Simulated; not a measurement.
The input, for the program:

```yaml
crystal:
  periodic: [false, false, false]
  atoms:
    - {symbol: C, position_ang: [0.000000, 0.000000, 0.000000]}
    - {symbol: P, position_ang: [0.000000, 0.000000, 2.796000]}
basis:
  gaussian: {orbitals: 6-31G}
magnetization: {spin_polarized: false, initial_magnetization: 1}
correlation: {active_space: {ras: {orbitals: [4, 1, 11], electrons: 9, max_holes: 2, max_particles: 2}, fixed_orbitals: true}}
accuracy: high
```

```sh
$ dft run in.yaml --threads 1 --pin off --events-out ev --progress --plain --max-ram 2393MiB
```

Roughly how long does this take on 1 thread of AMD EPYC 9B14, shared host, and how much host memory?

1 s wall and 0.18 GiB.

```
444 factors; integrals over basis functions are off by at most 3.4e-9 eV
mean field evaluation 1: about -10282.3995 eV, gradient 3.4e1 eV
mean field evaluation 2: about -10282.4247 eV, gradient 3.4e1 eV
mean field evaluation 4: about -10289.2087 eV, gradient 1.2e1 eV
mean field evaluation 8: about -10291.5930 eV, gradient 2.3e0 eV
mean field evaluation 16: about -10291.7410 eV, gradient 1.3e-3 eV
mean field evaluation 32: about -10291.9492 eV, gradient 5.1e-3 eV
mean field evaluation 64: about -10291.7863 eV, gradient 2.1e-8 eV
mean field evaluation 96: about -10284.6557 eV, gradient 2.8e1 eV
mean field evaluation 128: about -10291.0452 eV, gradient 5.1e-5 eV
mean field evaluation 160: about -10291.0724 eV, gradient 2.8e-1 eV
mean field evaluation 192: about -10291.0813 eV, gradient 3.5e-1 eV
mean field evaluation 224: about -10291.9475 eV, gradient 1.7e-1 eV
mean field evaluation 256: about -10291.0441 eV, gradient 3.8e-1 eV
mean field evaluation 288: about -10288.0909 eV, gradient 1.4e1 eV
mean field evaluation 320: about -10289.5278 eV, gradient 5.9e0 eV
mean field evaluation 352: about -10291.2698 eV, gradient 5.8e-3 eV
mean field -10291.94921370 eV, -378.2221574698 hartree, gradient 6.5e-8 eV, S^2 0.750000; 20 other end points of the search recorded, 0 dependent functions left out
reference -10291.94921370 eV, -378.2221574698 hartree; 11, 10 occupied and 11, 12 virtual orbitals, 444 factors
state -10295.52155605 eV, -378.3534386297 hartree
Total energy: -10295.52155605 eV, -378.3534386297 hartree
```

Natural occupations: 1.9776 1.9613 1.9431 1.8036 0.9848 0.1955 0.0613 0.0411 0.0075 0.0074 0.0048 0.0048 0.0041 0.0018 0.0008 0.0006.
